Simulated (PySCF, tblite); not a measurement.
# CHS radical: changes of charge, part 2 of 4

tblite 0.8.0 and PySCF 2.14.0. Atoms count from 0. Earlier steps stand in the parts before.

## 14. Single point (CHS+ (triplet)): wB97X-D3(BJ)/ma-def2-TZVP

Geometry: PBE0-D3(BJ)/ma-def2-SVP, that of another charge or spin state.

Job settings and geometry (Å):

```
{"job": {"kind": "sp", "xc": "wB97X", "basis": "ma-def2-TZVP", "d3": "d3bj", "grid": 2}, "charge": 1, "multiplicity": 3}
C     -0.096190     0.105651    -0.356068
S      1.176058     0.296118     0.530940
H     -1.057480    -0.407172    -0.200400
```

Log:

```text
coarse grid: 3336 points
cycle   1  E = -436.3547248167  dE =  5.624e-01  |g| = 3.129e-01  |ddm| = 1.065e+00
cycle   2  E = -436.4070304233  dE = -5.231e-02  |g| = 2.292e-01  |ddm| = 4.487e-01
cycle   3  E = -436.4318051592  dE = -2.477e-02  |g| = 5.495e-02  |ddm| = 1.738e-01
cycle   4  E = -436.4339142180  dE = -2.109e-03  |g| = 2.285e-02  |ddm| = 6.857e-02
cycle   5  E = -436.4346770086  dE = -7.628e-04  |g| = 8.843e-03  |ddm| = 3.192e-02
cycle   6  E = -436.4350290031  dE = -3.520e-04  |g| = 4.883e-03  |ddm| = 2.398e-02
cycle   7  E = -436.4351750218  dE = -1.460e-04  |g| = 1.655e-03  |ddm| = 2.082e-02
cycle   8  E = -436.4351897251  dE = -1.470e-05  |g| = 5.425e-04  |ddm| = 7.266e-03
cycle   9  E = -436.4351908122  dE = -1.087e-06  |g| = 2.600e-04  |ddm| = 1.643e-03
final grid: 28328 points
cycle  10  E = -436.4362335151  dE = -8.602e-06  |g| = 1.204e-03  |ddm| = 8.916e-03
cycle  11  E = -436.4362339897  dE = -4.746e-07  |g| = 1.030e-03  |ddm| = 1.448e-03
cycle  12  E = -436.4362345391  dE = -5.494e-07  |g| = 2.196e-04  |ddm| = 7.392e-04
cycle  13  E = -436.4362347110  dE = -1.719e-07  |g| = 1.517e-04  |ddm| = 4.275e-04
cycle  14  E = -436.4362348472  dE = -1.362e-07  |g| = 9.199e-05  |ddm| = 4.966e-04
cycle  15  E = -436.4362349182  dE = -7.097e-08  |g| = 2.760e-05  |ddm| = 5.477e-04
cycle  16  E = -436.4362349235  dE = -5.351e-09  |g| = 7.075e-06  |ddm| = 1.686e-04
converged SCF energy = -436.4362349235
```

Wall time 1.8 s (1 thread of Arm Neoverse V2, shared host).

## 15. Single point (CHS−): wB97X-D3(BJ)/ma-def2-TZVP

Geometry: PBE0-D3(BJ)/ma-def2-SVP, that of another charge or spin state.

Job settings and geometry (Å):

```
{"job": {"kind": "sp", "xc": "wB97X", "basis": "ma-def2-TZVP", "d3": "d3bj", "grid": 2}, "charge": -1, "multiplicity": 1}
C     -0.096190     0.105651    -0.356068
S      1.176058     0.296118     0.530940
H     -1.057480    -0.407172    -0.200400
```

Log:

```text
coarse grid: 3336 points
cycle   1  E = -436.8232814819  dE =  9.386e-02  |g| = 2.924e-01  |ddm| = 1.552e+00
cycle   2  E = -436.8564046057  dE = -3.312e-02  |g| = 2.032e-01  |ddm| = 1.049e+00
cycle   3  E = -436.8662731914  dE = -9.869e-03  |g| = 2.901e-02  |ddm| = 2.343e-01
cycle   4  E = -436.8668615979  dE = -5.884e-04  |g| = 1.208e-02  |ddm| = 1.305e-01
cycle   5  E = -436.8670827742  dE = -2.212e-04  |g| = 7.703e-03  |ddm| = 1.019e-01
cycle   6  E = -436.8671385089  dE = -5.573e-05  |g| = 3.780e-03  |ddm| = 4.723e-02
cycle   7  E = -436.8671757981  dE = -3.729e-05  |g| = 1.378e-03  |ddm| = 6.137e-02
cycle   8  E = -436.8671857746  dE = -9.977e-06  |g| = 5.380e-04  |ddm| = 4.411e-02
final grid: 28328 points
cycle   9  E = -436.8681879289  dE = -9.305e-06  |g| = 2.212e-03  |ddm| = 1.689e-02
cycle  10  E = -436.8681884193  dE = -4.904e-07  |g| = 2.172e-03  |ddm| = 6.955e-03
cycle  11  E = -436.8681895850  dE = -1.166e-06  |g| = 2.994e-04  |ddm| = 3.058e-03
cycle  12  E = -436.8681897472  dE = -1.622e-07  |g| = 1.876e-04  |ddm| = 3.471e-03
cycle  13  E = -436.8681898517  dE = -1.046e-07  |g| = 9.224e-05  |ddm| = 3.588e-03
cycle  14  E = -436.8681899016  dE = -4.986e-08  |g| = 2.023e-05  |ddm| = 4.119e-03
cycle  15  E = -436.8681899032  dE = -1.571e-09  |g| = 5.380e-06  |ddm| = 7.442e-04
converged SCF energy = -436.8681899032
```

It took 0.98 s on 1 thread of Arm Neoverse V2, shared host.

## 16. Optimising the geometry with GFN2-xTB

This step treats CHS−, `[CH-]=S`.

Job settings and geometry (Å):

```
{"job": {"kind": "relax", "xc": "GFN2-xTB", "basis": "xTB"}, "charge": -1, "multiplicity": 1}
C     -0.079900     0.099500    -0.361300
S      1.165300     0.304800     0.507900
H     -1.040000    -0.414800    -0.197200
```

Log:

```text
step      E/eV     max force
  0    -162.19198    7.085
  1    -162.69140    2.710
  2    -162.82590    1.473
  3    -162.94056    0.990
  4    -162.97256    0.892
  5    -162.99292    0.639
  6    -163.00583    0.289
  7    -163.00726    0.069
  8    -163.00734    0.004
```

The steps of the relaxation:

```tsv
step	energy from step 0 (eV)	largest force (eV/Å)
0	0.0000	7.0851
1	-0.4994	2.7102
2	-0.6339	1.4729
3	-0.7486	0.9898
4	-0.7806	0.8923
5	-0.8009	0.6388
6	-0.8139	0.2887
7	-0.8153	0.0694
8	-0.8154	0.0036
```

Close pairs (by a distance rule), those that changed most:

```tsv
bond	before (Å)	after (Å)	change (Å)
C0–S1	1.532	1.672	+0.139
C0–H2	1.101	1.146	+0.044
```

The final coordinates are the input of the step that follows.

## 17. Vibrational analysis with GFN2-xTB

Job settings and geometry (Å):

```
{"job": {"kind": "ir", "xc": "GFN2-xTB", "basis": "xTB"}, "charge": -1, "multiplicity": 1}
C     -0.110252     0.166514    -0.551150
S      1.120392     0.254494     0.577010
H     -0.964790    -0.431487    -0.076494
```

Log:

```text
mode    cm-1     km/mol
  1     957.5      4.42
  2    1189.7      3.61
  3    2335.8    633.46
ZPE 26.814  H(298)-E 36.890  G(298)-E -32.670 kJ/mol  S 233.31 J/(mol K)
```

Which atoms move in the most intense modes:

```tsv
cm⁻¹	km/mol	atoms
958	4.4	C0 70 %, S1 29 %
1190	3.6	H2 89 %
2336	633.5	H2 93 %
```

## 18. Relaxing the molecule at PBE0-D3(BJ)/ma-def2-SVP

This step treats CHS−, `[CH-]=S`.

Job settings and geometry (Å):

```
{"job": {"xc": "PBE0", "basis": "ma-def2-SVP", "d3": "d3bj", "grid": 1, "kind": "geom"}, "charge": -1, "multiplicity": 1}
C     -0.110252     0.166514    -0.551150
S      1.120392     0.254494     0.577010
H     -0.964790    -0.431487    -0.076494
```

Log:

```text
step   0  E = -436.49524725  max force = 0.009376
step   1  E = -436.49543537  max force = 0.002698
step   2  E = -436.49545388  max force = 0.000203
step   3  E = -436.49545427  max force = 0.000117
optimisation converged
```

Wall time 1.6 s (1 thread of Arm Neoverse V2, shared host).

Relaxation path:

```tsv
step	energy from step 0 (eV)	largest force component (eV/Å)
0	0.0000	0.4821
1	-0.0051	0.1387
2	-0.0056	0.0104
3	-0.0056	0.0060
```

Close pairs (by a distance rule), those that changed most:

```tsv
bond	before (Å)	after (Å)	change (Å)
C0–H2	1.146	1.128	-0.018
C0–S1	1.672	1.680	+0.009
```

The end geometry stands in the next job.

```tsv
at the end point	value
point group (found at 0.08 Å tolerance)	Cs
rotational constants (GHz, main isotopes)	479.0, 18.681, 17.979
```

## 19. Harmonic vibrations (CHS−, [CH-]=S): PBE0-D3(BJ)/ma-def2-SVP

Job settings and geometry (Å):

```
{"job": {"xc": "PBE0", "basis": "ma-def2-SVP", "d3": "d3bj", "grid": 2, "kind": "hessian"}, "charge": -1, "multiplicity": 1}
C     -0.120741    -0.043632    -0.582101
S      1.106072    -0.406180     0.507627
H     -0.939960     0.439376     0.023830
```

Log:

```text
coarse grid: 3336 points
cycle   1  E = -436.4168142025  dE = -2.819e-02  |g| = 2.727e-01  |ddm| = 1.964e+00
cycle   2  E = -436.4196746068  dE = -2.860e-03  |g| = 3.111e-01  |ddm| = 1.482e+00
cycle   3  E = -436.4532934452  dE = -3.362e-02  |g| = 1.766e-02  |ddm| = 6.451e-01
cycle   4  E = -436.4532688346  dE =  2.461e-05  |g| = 1.929e-02  |ddm| = 4.310e-02
cycle   5  E = -436.4533792833  dE = -1.104e-04  |g| = 4.960e-03  |ddm| = 2.608e-02
cycle   6  E = -436.4533876290  dE = -8.346e-06  |g| = 5.986e-04  |ddm| = 8.154e-03
final grid: 28328 points
cycle   7  E = -436.4954528215  dE =  3.849e-06  |g| = 6.427e-03  |ddm| = 1.956e-02
cycle   8  E = -436.4954121706  dE =  4.065e-05  |g| = 1.304e-02  |ddm| = 2.017e-02
cycle   9  E = -436.4954651306  dE = -5.296e-05  |g| = 7.421e-04  |ddm| = 1.426e-02
cycle  10  E = -436.4954653125  dE = -1.819e-07  |g| = 7.406e-05  |ddm| = 1.270e-03
cycle  11  E = -436.4954653146  dE = -2.146e-09  |g| = 1.638e-05  |ddm| = 1.777e-04
cycle  12  E = -436.4954653147  dE = -9.885e-11  |g| = 3.935e-06  |ddm| = 6.713e-05
converged SCF energy = -436.4954653147

mode    cm-1
  1     941.5
  2    1109.0
  3    2766.6
ZPE 28.813  H(298)-E 38.913  G(298)-E -30.674 kJ/mol  S 233.40 J/(mol K)
```

Wall time 4.9 s (1 thread of Arm Neoverse V2, shared host); peak memory 0.5 GiB.

Zero-point energy 28.81 kJ/mol (xTB gave 26.81).

## 20. Single point (CHS radical): wB97X-D3(BJ)/ma-def2-TZVP

Geometry: PBE0-D3(BJ)/ma-def2-SVP, that of another charge or spin state.

Job settings and geometry (Å):

```
{"job": {"kind": "sp", "xc": "wB97X", "basis": "ma-def2-TZVP", "d3": "d3bj", "grid": 2}, "charge": 0, "multiplicity": 2}
C     -0.120741    -0.043632    -0.582101
S      1.106072    -0.406180     0.507627
H     -0.939960     0.439376     0.023830
```

Log:

```text
coarse grid: 3336 points
cycle   1  E = -436.7879603179  dE = -4.467e-02  |g| = 2.495e-01  |ddm| = 9.628e-01
cycle   2  E = -436.7488859952  dE =  3.907e-02  |g| = 4.012e-01  |ddm| = 4.121e-01
cycle   3  E = -436.8322682050  dE = -8.338e-02  |g| = 2.875e-02  |ddm| = 2.334e-01
cycle   4  E = -436.8329254759  dE = -6.573e-04  |g| = 1.015e-02  |ddm| = 3.603e-02
cycle   5  E = -436.8330716304  dE = -1.462e-04  |g| = 3.074e-03  |ddm| = 2.055e-02
cycle   6  E = -436.8330999227  dE = -2.829e-05  |g| = 1.580e-03  |ddm| = 9.288e-03
cycle   7  E = -436.8331092560  dE = -9.333e-06  |g| = 8.549e-04  |ddm| = 4.511e-03
final grid: 28328 points
cycle   8  E = -436.8343270957  dE = -9.188e-06  |g| = 2.136e-03  |ddm| = 9.155e-03
cycle   9  E = -436.8343263698  dE =  7.259e-07  |g| = 3.011e-03  |ddm| = 3.195e-03
cycle  10  E = -436.8343311458  dE = -4.776e-06  |g| = 4.316e-04  |ddm| = 1.871e-03
cycle  11  E = -436.8343320733  dE = -9.275e-07  |g| = 3.151e-04  |ddm| = 1.168e-03
cycle  12  E = -436.8343327564  dE = -6.831e-07  |g| = 1.573e-04  |ddm| = 1.381e-03
cycle  13  E = -436.8343329757  dE = -2.193e-07  |g| = 4.910e-05  |ddm| = 1.138e-03
cycle  14  E = -436.8343329880  dE = -1.229e-08  |g| = 1.929e-05  |ddm| = 2.552e-04
cycle  15  E = -436.8343329900  dE = -2.054e-09  |g| = 1.144e-05  |ddm| = 8.539e-05
converged SCF energy = -436.8343329900
```

It took 1.9 s on 1 thread of Arm Neoverse V2, shared host.

## 21. Single point (CHS−, [CH-]=S): wB97X-D3(BJ)/ma-def2-TZVP

Geometry: PBE0-D3(BJ)/ma-def2-SVP.

Job settings and geometry (Å):

```
{"job": {"kind": "sp", "xc": "wB97X", "basis": "ma-def2-TZVP", "d3": "d3bj", "grid": 2}, "charge": -1, "multiplicity": 1}
C     -0.120741    -0.043632    -0.582101
S      1.106072    -0.406180     0.507627
H     -0.939960     0.439376     0.023830
```

Log:

```text
coarse grid: 3336 points
cycle   1  E = -436.8430395649  dE = -9.975e-02  |g| = 3.066e-01  |ddm| = 1.423e+00
cycle   2  E = -436.8703026290  dE = -2.726e-02  |g| = 2.617e-01  |ddm| = 7.983e-01
cycle   3  E = -436.8863439843  dE = -1.604e-02  |g| = 4.956e-02  |ddm| = 2.428e-01
cycle   4  E = -436.8871227893  dE = -7.788e-04  |g| = 2.388e-02  |ddm| = 7.734e-02
cycle   5  E = -436.8873928845  dE = -2.701e-04  |g| = 7.576e-03  |ddm| = 5.115e-02
cycle   6  E = -436.8874657539  dE = -7.287e-05  |g| = 2.335e-03  |ddm| = 4.148e-02
cycle   7  E = -436.8874800399  dE = -1.429e-05  |g| = 7.789e-04  |ddm| = 2.679e-02
cycle   8  E = -436.8874820924  dE = -2.053e-06  |g| = 2.542e-04  |ddm| = 1.329e-02
final grid: 28328 points
cycle   9  E = -436.8886615727  dE = -8.142e-06  |g| = 2.354e-03  |ddm| = 1.353e-02
cycle  10  E = -436.8886614753  dE =  9.732e-08  |g| = 2.536e-03  |ddm| = 3.501e-03
cycle  11  E = -436.8886630160  dE = -1.541e-06  |g| = 1.955e-04  |ddm| = 1.941e-03
cycle  12  E = -436.8886630422  dE = -2.618e-08  |g| = 1.060e-04  |ddm| = 7.332e-04
cycle  13  E = -436.8886630525  dE = -1.038e-08  |g| = 3.327e-05  |ddm| = 5.101e-04
cycle  14  E = -436.8886630561  dE = -3.580e-09  |g| = 8.700e-06  |ddm| = 5.089e-04
converged SCF energy = -436.8886630561
```

Run time: 0.91 s. Hardware: 1 thread of Arm Neoverse V2, shared host.

## 22. Single point (CHS−, [CH-]=S): wB97X-D3(BJ)/ma-def2-TZVP in acetonitrile

Geometry: PBE0-D3(BJ)/ma-def2-SVP.

Job settings and geometry (Å):

```
{"job": {"kind": "sp", "xc": "wB97X", "basis": "ma-def2-TZVP", "d3": "d3bj", "grid": 2, "solvent": "acetonitrile"}, "charge": -1, "multiplicity": 1}
C     -0.120741    -0.043632    -0.582101
S      1.106072    -0.406180     0.507627
H     -0.939960     0.439376     0.023830
```

Log:

```text
final grid: 28328 points
cycle   1  E = -436.9862565961  dE = -2.086e-03  |g| = 2.411e-02  |ddm| = 2.971e-01
cycle   2  E = -436.9865023338  dE = -2.457e-04  |g| = 1.446e-02  |ddm| = 9.682e-02
cycle   3  E = -436.9865707295  dE = -6.840e-05  |g| = 4.983e-03  |ddm| = 2.889e-02
cycle   4  E = -436.9865850489  dE = -1.432e-05  |g| = 2.164e-03  |ddm| = 2.336e-02
cycle   5  E = -436.9865871904  dE = -2.142e-06  |g| = 3.469e-04  |ddm| = 9.133e-03
cycle   6  E = -436.9865873853  dE = -1.950e-07  |g| = 1.510e-04  |ddm| = 2.364e-03
cycle   7  E = -436.9865874241  dE = -3.880e-08  |g| = 2.968e-05  |ddm| = 1.119e-03
cycle   8  E = -436.9865874260  dE = -1.884e-09  |g| = 9.768e-06  |ddm| = 2.041e-04
converged SCF energy = -436.9865874260
```

It took 0.86 s on 1 thread of Arm Neoverse V2, shared host.

## 23. Single point (CHS− (triplet)): wB97X-D3(BJ)/ma-def2-TZVP

Geometry: PBE0-D3(BJ)/ma-def2-SVP, that of another charge or spin state.

Job settings and geometry (Å):

```
{"job": {"kind": "sp", "xc": "wB97X", "basis": "ma-def2-TZVP", "d3": "d3bj", "grid": 2}, "charge": -1, "multiplicity": 3}
C     -0.096190     0.105651    -0.356068
S      1.176058     0.296118     0.530940
H     -1.057480    -0.407172    -0.200400
```

Log:

```text
coarse grid: 3336 points
cycle   1  E = -436.8281596620  dE =  8.899e-02  |g| = 1.992e-01  |ddm| = 1.127e+00
cycle   2  E = -436.8575682539  dE = -2.941e-02  |g| = 1.383e-01  |ddm| = 6.363e-01
cycle   3  E = -436.8669207568  dE = -9.353e-03  |g| = 2.137e-02  |ddm| = 1.532e-01
cycle   4  E = -436.8673859580  dE = -4.652e-04  |g| = 9.726e-03  |ddm| = 5.962e-02
cycle   5  E = -436.8674818015  dE = -9.584e-05  |g| = 6.601e-03  |ddm| = 2.747e-02
cycle   6  E = -436.8675161529  dE = -3.435e-05  |g| = 1.572e-03  |ddm| = 1.290e-02
cycle   7  E = -436.8675231367  dE = -6.984e-06  |g| = 5.386e-04  |ddm| = 1.024e-02
final grid: 28328 points
cycle   8  E = -436.8686856175  dE = -1.026e-05  |g| = 1.492e-03  |ddm| = 9.746e-03
cycle   9  E = -436.8686865572  dE = -9.397e-07  |g| = 1.211e-03  |ddm| = 2.558e-03
cycle  10  E = -436.8686873232  dE = -7.660e-07  |g| = 3.133e-04  |ddm| = 1.109e-03
cycle  11  E = -436.8686875504  dE = -2.271e-07  |g| = 1.731e-04  |ddm| = 1.220e-03
cycle  12  E = -436.8686876330  dE = -8.261e-08  |g| = 6.517e-05  |ddm| = 7.512e-04
cycle  13  E = -436.8686876523  dE = -1.929e-08  |g| = 1.725e-05  |ddm| = 4.910e-04
cycle  14  E = -436.8686876537  dE = -1.445e-09  |g| = 5.726e-06  |ddm| = 1.142e-04
converged SCF energy = -436.8686876537
```

It took 1.7 s on 1 thread of Arm Neoverse V2, shared host.

## 24. Geometry optimisation with GFN2-xTB

This step treats CHS− (triplet).

Job settings and geometry (Å):

```
{"job": {"kind": "relax", "xc": "GFN2-xTB", "basis": "xTB"}, "charge": -1, "multiplicity": 3}
C     -0.079900     0.099500    -0.361300
S      1.165300     0.304800     0.507900
H     -1.040000    -0.414800    -0.197200
```

Log:

```text
step      E/eV     max force
  0    -161.37511    6.228
  1    -161.64441    2.613
  2    -161.71106    0.574
  3    -161.71791    0.258
  4    -161.72099    0.301
  5    -161.72661    0.350
  6    -161.72852    0.189
  7    -161.72893    0.032
  8    -161.72894    0.002
```

Relaxation path:

```tsv
step	energy from step 0 (eV)	largest force (eV/Å)
0	0.0000	6.2276
1	-0.2693	2.6128
2	-0.3359	0.5742
3	-0.3428	0.2579
4	-0.3459	0.3009
5	-0.3515	0.3505
6	-0.3534	0.1890
7	-0.3538	0.0318
8	-0.3538	0.0017
```

Distances of close pairs at the start and the end, largest changes first:

```tsv
bond	before (Å)	after (Å)	change (Å)
C0–S1	1.532	1.662	+0.129
C0–H2	1.101	1.088	-0.013
```

The next job starts from the end point, and lists it.

## 25. Harmonic vibrations with GFN2-xTB

Job settings and geometry (Å):

```
{"job": {"kind": "ir", "xc": "GFN2-xTB", "basis": "xTB"}, "charge": -1, "multiplicity": 3}
C     -0.122734     0.116404    -0.447272
S      1.190360     0.296287     0.554947
H     -1.022277    -0.423170    -0.158311
```

Log:

```text
mode    cm-1     km/mol
  1     872.6      6.87
  2     982.8     11.86
  3    2845.2    326.88
ZPE 28.115  H(298)-E 38.292  G(298)-E -33.656 kJ/mol  S 241.31 J/(mol K)
```

Which atoms move in the most intense modes:

```tsv
cm⁻¹	km/mol	atoms
873	6.9	H2 84 %, C0 15 %
983	11.9	C0 66 %, S1 29 %
2845	326.9	H2 92 %
```

## 26. Geometry optimisation at PBE0-D3(BJ)/ma-def2-SVP

This step treats CHS− (triplet).

Job settings and geometry (Å):

```
{"job": {"xc": "PBE0", "basis": "ma-def2-SVP", "d3": "d3bj", "grid": 1, "kind": "geom"}, "charge": -1, "multiplicity": 3}
C     -0.122734     0.116404    -0.447272
S      1.190360     0.296287     0.554947
H     -1.022277    -0.423170    -0.158311
```

Log:

```text
step   0  E = -436.48823523  max force = 0.011619
step   1  E = -436.48933023  max force = 0.002602
step   2  E = -436.48934891  max force = 0.000413
step   3  E = -436.48935101  max force = 0.000307
optimisation converged
```

Run time: 2.4 s. Hardware: 1 thread of Arm Neoverse V2, shared host.

The steps of the relaxation:

```tsv
step	energy from step 0 (eV)	largest force component (eV/Å)
0	0.0000	0.5975
1	-0.0298	0.1338
2	-0.0303	0.0212
3	-0.0304	0.0158
```

Distances of close pairs at the start and the end, largest changes first:

```tsv
bond	before (Å)	after (Å)	change (Å)
C0–H2	1.088	1.101	+0.013
C0–S1	1.662	1.666	+0.004
```

The end geometry stands in the next job.

```tsv
at the end point	value
point group (found at 0.08 Å tolerance)	Cs
rotational constants (GHz, main isotopes)	852.3, 18.061, 17.686
⟨S²⟩	2.011
```

(Part 2 of 4 ends here.)
